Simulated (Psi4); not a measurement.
# SiH3F (SMILES F[SiH3]): HSE06/def2-TZVPP

What is the energy change on altering one bond length of SiH3F at HSE06/def2-TZVPP? 

The calculation is run with Psi4 1.11.

2 further runs of the same task are left out: 2 set aside as unsound or not needed.

## Step 1: The structure to begin with

The species is SiH3F (5 atoms), meant as a singlet with charge 0. SMILES: `F[SiH3]`. Geometry: relaxed at PBE0-D4/def2-TZVP.

Bond lengths: F1–Si2 1.600 Å, Si2–H3 1.482 Å, Si2–H4 1.482 Å, Si2–H5 1.482 Å. Angles: F1–Si2–H3 108.3°, F1–Si2–H4 108.3°, F1–Si2–H5 108.3°, H3–Si2–H4 110.6°, H3–Si2–H5 110.6°, H4–Si2–H5 110.6°.

## Step 2: Energy and gradient at HSE06/def2-TZVPP

input.json

```json
{
  "schema_name": "qcschema_input",
  "schema_version": 1,
  "molecule": {
    "schema_name": "qcschema_molecule",
    "schema_version": 2,
    "symbols": ["F", "Si", "H", "H", "H"],
    "geometry": [-2.40864492, 0.30764741, 1.62138501, 0.08182514, -0.03647171, -0.05801459, -0.69504127, -0.36396125, -2.72819761, 1.4524435, -2.30149745, 0.85340032, 1.66390385, 2.25519916, 0.2331922],
    "molecular_charge": 0,
    "molecular_multiplicity": 1,
    "fix_symmetry": "c1"
  },
  "driver": "gradient",
  "model": {
    "method": "hse06",
    "basis": "def2-TZVPP"
  },
  "keywords": {
    "puream": true,
    "e_convergence": 1e-09,
    "d_convergence": 1e-08,
    "scf_type": "pk",
    "dft_radial_points": 99,
    "dft_spherical_points": 590
  }
}
```

The run is started by

```bash
$ psi4 --qcschema input.json -n 1 --memory 1600MB
```

stdout:

```text
[...]
                   'protocols': {'error_correction': {'default_policy': True, 'policies': None},
                                 'native_files': 'none',
[...]
  Running in c1 symmetry.
[...]
  Nuclear repulsion =   63.042807294126760
[...]
  Multiplicity = 1
[...]
  Nalpha       = 13
  Nbeta        = 13
[...]
    Number of basis functions: 115
[...]
   @RKS iter   1:  -390.98172036091557   -3.70264e-01   3.92647e-03 ADIIS/DIIS
[...]
   @RKS iter   9:  -391.04417837308188   -5.17275e-12   4.87882e-09 DIIS
[...]
    Orbital Energies [Eh]
    ---------------------
    Doubly Occupied:
       1A    -66.272348     2A    -24.747306     3A     -5.343273
       4A     -3.678833     5A     -3.675804     6A     -3.675804
       7A     -1.202689     8A     -0.567267     9A     -0.456567
      10A     -0.451323    11A     -0.451322    12A     -0.344386
      13A     -0.344373
[...]
  @RKS Final Energy:  -391.04417837308188
   => Energetics <=
    Nuclear Repulsion Energy =             63.0428072941267601
    One-Electron Energy =                -667.9558318178179661
    Two-Electron Energy =                 238.7372457564458159
    DFT Exchange-Correlation Energy =     -24.8683996058364976
    Empirical Dispersion Energy =           0.0000000000000000
    VV10 Nonlocal Energy =                  0.0000000000000000
    Total Energy =                       -391.0441783730818770
[...]
 Multipole Moments:
 ------------------------------------------------------------------------------------
     Multipole            Electronic (a.u.)      Nuclear  (a.u.)        Total (a.u.)
 ------------------------------------------------------------------------------------
 L = 1.  Multiply by 2.5417464519 to convert [e a0] to [Debye]
 Dipole X            :         -2.8100800            3.2256518            0.4155718
 Dipole Y            :          0.3884291           -0.4457978           -0.0573687
 Dipole Z            :          1.8951752           -2.1753133           -0.2801380
 Magnitude           :                                                    0.5044486
[...]
  -Total Gradient:
     Atom            X                  Y                   Z
    ------   -----------------  -----------------  -----------------
       1        0.000304927529    -0.000043919382    -0.000207677095
       2       -0.000473461272     0.000078222544     0.000362710256
       3       -0.000156709891    -0.000045072848    -0.000366414543
       4        0.000144456853    -0.000302376227     0.000149704068
       5        0.000173449735     0.000314059675     0.000066791311
[...]
```

The result, in JSON:

```text
{
 "driver": "gradient",
 "model": {
  "method": "hse06",
  "basis": "def2-TZVPP"
 },
 "success": true,
 "return_result": [0.0003049275293955933, -4.391938203825857e-05, -0.0002076770952468554, -0.00047346127173825137, 7.82225435838179e-05, 0.0003627102562595158, -0.0001567098911303029, -4.507284824638996e-05, -0.0003664145427959842, 0.0001444568526470652, -0.00030237622729056834, 0.0001497040678297909, 0.00017344973528798935, 0.0003140596754011987, 6.67913106276348e-05],
 "properties": {
  "calcinfo_nbasis": 115,
  "calcinfo_nmo": 115,
  "calcinfo_nalpha": 13,
  "calcinfo_nbeta": 13,
  "calcinfo_natom": 5,
  "nuclear_repulsion_energy": 63.04280729412676,
  "return_energy": -391.0441783730819,
  "return_gradient": [0.0003049275293955933, -4.391938203825857e-05, -0.0002076770952468554, -0.00047346127173825137, 7.82225435838179e-05, 0.0003627102562595158, -0.0001567098911303029, -4.507284824638996e-05, -0.0003664145427959842, 0.0001444568526470652, -0.00030237622729056834, 0.0001497040678297909, 0.00017344973528798935, 0.0003140596754011987, 6.67913106276348e-05],
  "scf_one_electron_energy": -667.955831817818,
  "scf_two_electron_energy": 238.73724575644582,
  "scf_xc_energy": -24.868399605836498,
  "scf_dipole_moment": [0.4155718370269441, -0.0573686872860914, -0.28013803274382765],
  "scf_total_energy": -391.0441783730819,
  "scf_total_gradient": [0.0003049275293955933, -4.391938203825857e-05, -0.0002076770952468554, -0.00047346127173825137, 7.82225435838179e-05, 0.0003627102562595158, -0.0001567098911303029, -4.507284824638996e-05, -0.0003664145427959842, 0.0001444568526470652, -0.00030237622729056834, 0.0001497040678297909, 0.00017344973528798935, 0.0003140596754011987, 6.67913106276348e-05],
  "scf_iterations": 9
 }
}
```

It took 69 s on 1 thread of AMD EPYC 7R43 (Zen 3), shared host; peak memory 0.84 GiB.

## Step 3: The distorted shape

job.in

```
memory 1600 mb

molecule {
  0 1
  F     -0.781271     0.370764     2.553632
  Si     0.536629     0.188664     1.664932
  H     -0.367800    -0.192600    -1.443700
  H      1.261929    -1.009936     2.147232
  H      1.373829     1.401364     1.819032
  units angstrom
  symmetry c1
}

set {
  puream               true
  e_convergence        1e-09
  d_convergence        1e-08
  scf_type             pk
  dft_radial_points    99
  dft_spherical_points 590
}

e_tot, wfn = gradient("hse06/def2-TZVPP", return_wfn=True)
print_variables()
```

The run is started by

```bash
$ psi4 -n 1 job.in job.out
```

job.out:

```text
[...]
  Running in c1 symmetry.
[...]
  Nuclear repulsion =   59.412045461755042
[...]
  Multiplicity = 1
[...]
  Nalpha       = 13
  Nbeta        = 13
[...]
    Number of basis functions: 115
[...]
   @RKS iter   1:  -390.75065594430151   -3.21553e-01   4.37077e-03 ADIIS/DIIS
[...]
   @RKS iter  11:  -390.87482123796025   -9.86802e-11   6.06088e-09 DIIS
[...]
    Orbital Energies [Eh]
    ---------------------
    Doubly Occupied:
       1A    -66.334121     2A    -24.782271     3A     -5.399889
       4A     -3.735413     5A     -3.733846     6A     -3.731073
       7A     -1.234239     8A     -0.587073     9A     -0.484128
      10A     -0.481397    11A     -0.466162    12A     -0.375369
      13A     -0.233198
[...]
  @RKS Final Energy:  -390.87482123796025
   => Energetics <=
    Nuclear Repulsion Energy =             59.4120454617550422
    One-Electron Energy =                -659.7229099131078556
    Two-Electron Energy =                 234.1596721916509125
    DFT Exchange-Correlation Energy =     -24.7236289782582972
    Empirical Dispersion Energy =           0.0000000000000000
    VV10 Nonlocal Energy =                  0.0000000000000000
    Total Energy =                       -390.8748212379602478
[...]
 Multipole Moments:
 ------------------------------------------------------------------------------------
     Multipole            Electronic (a.u.)      Nuclear  (a.u.)        Total (a.u.)
 ------------------------------------------------------------------------------------
 L = 1.  Multiply by 2.5417464519 to convert [e a0] to [Debye]
 Dipole X            :         -2.0811439            2.7819736            0.7008297
 Dipole Y            :          0.6970730           -0.6328313            0.0642417
 Dipole Z            :          4.4107863           -3.7002893            0.7104970
 Magnitude           :                                                    1.0000476
[...]
  -Total Gradient:
     Atom            X                  Y                   Z
    ------   -----------------  -----------------  -----------------
       1       -0.004953195501     0.001196855821     0.007113469254
       2        0.009782932038     0.001517053594     0.014438487206
       3       -0.009228254882    -0.003759805764    -0.030758314907
       4        0.002316374462     0.002905856462     0.004288581916
       5        0.002094835779    -0.001858012737     0.004936376593
[...]
```

Wall time 71 s (1 thread of AMD EPYC 7R43 (Zen 3), shared host); peak memory 0.84 GiB.

## Step 4: Outcome

At HSE06/def2-TZVPP:

```
                                                          quantity          value
                                         first shape: total energy  -391.04418 Eh
                                        first shape: dipole moment         1.28 D
                                          first shape: HOMO energy       -9.37 eV
                                          first shape: LUMO energy       -0.51 eV
                                        first shape: HOMO–LUMO gap        8.86 eV
                             first shape: largest force on an atom     0.031 eV/Å
                                     distorted shape: total energy  -390.87482 Eh
                                    distorted shape: dipole moment         2.54 D
                                      distorted shape: HOMO energy       -6.35 eV
                                      distorted shape: LUMO energy       -4.27 eV
                                    distorted shape: HOMO–LUMO gap        2.08 eV
                         distorted shape: largest force on an atom     1.663 eV/Å
energy change with the Si2–H3 bond stretched from 1.482 to 3.260 Å       4.608 eV
```

What this shows: One bond (distorted shape) is far stretched, which a spin-restricted single reference describes badly; a broken-symmetry solution may lie lower. With the Si2–H3 bond stretched from 1.482 to 3.260 Å the energy rises by 4.61 eV (106 kcal/mol). The first shape isn't relaxed at this level, so the change isn't measured from a minimum. A restricted reference can't describe the breaking bond well at this length.
